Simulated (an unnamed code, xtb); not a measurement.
## Relative energy of two isomers of C3H4ClFO

We compare I, `O=CC[C@H](F)Cl`, a singlet, with II, `F[C@@H]1O[C@@H]1CCl`, a singlet. Both are isolated molecules in the gas phase, relaxed with PBE-D3(BJ)/def2-SVP; each stands in its lowest conformer found.

Runs give these differences E(II) − E(I): GFN2-xTB 0.0 kcal/mol; HF/STO-3G +5.4 kcal/mol (at GFN2-xTB geometries); r2SCAN-D4/def2-SVP +16.6 kcal/mol (at GFN2-xTB geometries).

**Question.** Estimate E(II) − E(I) at the level CCSD(T)/def2-SVP + ΔMP2/def2-TZVPP.

**Answer.** Calculated at CCSD(T)/def2-SVP + ΔMP2/def2-TZVPP: E(II) − E(I) = +17.2 kcal/mol, so structure I lies lower.

Level by level:

```json
{"level": "GFN2-xTB", "geometry": "GFN2-xTB", "E(II) − E(I) (kcal/mol)": "0.0", "departure from the last row (kcal/mol)": "−17.1", "job, with rough time for the two": "optimisation"}
{"level": "HF/STO-3G", "geometry": "GFN2-xTB", "E(II) − E(I) (kcal/mol)": "+5.4", "departure from the last row (kcal/mol)": "−11.8", "job, with rough time for the two": "single point, 0.56 s"}
{"level": "r2SCAN-D4/def2-SVP", "geometry": "GFN2-xTB", "E(II) − E(I) (kcal/mol)": "+16.6", "departure from the last row (kcal/mol)": "−0.6", "job, with rough time for the two": "single point, 3.9 s"}
{"level": "PBE-D3(BJ)/def2-SVP", "geometry": "PBE-D3(BJ)/def2-SVP", "E(II) − E(I) (kcal/mol)": "+15.6", "departure from the last row (kcal/mol)": "−1.6", "job, with rough time for the two": "optimisation, 32 s"}
{"level": "HF/def2-SVP", "geometry": "PBE-D3(BJ)/def2-SVP", "E(II) − E(I) (kcal/mol)": "+21.3", "departure from the last row (kcal/mol)": "+4.1", "job, with rough time for the two": "part of the CCSD(T) run"}
{"level": "MP2/def2-SVP", "geometry": "PBE-D3(BJ)/def2-SVP", "E(II) − E(I) (kcal/mol)": "+19.3", "departure from the last row (kcal/mol)": "+2.1", "job, with rough time for the two": "part of the CCSD(T) run"}
{"level": "CCSD(T)/def2-SVP", "geometry": "PBE-D3(BJ)/def2-SVP", "E(II) − E(I) (kcal/mol)": "+20.0", "departure from the last row (kcal/mol)": "+2.8", "job, with rough time for the two": "single point"}
{"level": "CCSD(T)/def2-SVP + ΔMP2/def2-TZVPP", "geometry": "PBE-D3(BJ)/def2-SVP", "E(II) − E(I) (kcal/mol)": "+17.2", "departure from the last row (kcal/mol)": "", "job, with rough time for the two": "single point, 47 s"}
```

As drawn, II has 2 C–O in place of 1 C=O. Structure I has no ring, II a 3-membered ring.

GFN2-xTB finds them nearly level. The largest departure from CCSD(T)/def2-SVP + ΔMP2/def2-TZVPP is that of GFN2-xTB, 17.1 kcal/mol. The last row adds to CCSD(T) the change of the MP2 difference between the two basis sets, here −2.8 kcal/mol.

With harmonic frequencies from PBE-D3(BJ)/def2-SVP (ideal gas, rigid rotor, one conformer each, 298.15 K, 1 atm): the zero-point term adds +0.9 kcal/mol; ΔH is +17.7 and ΔG +18.5 kcal/mol.

The correlated steps freeze 10 core orbitals. Run with the unnamed code, xtb 6.7.1; the last row on 2 threads of AMD EPYC 7R43 64-Core Processor (Zen 3) on a shared host.
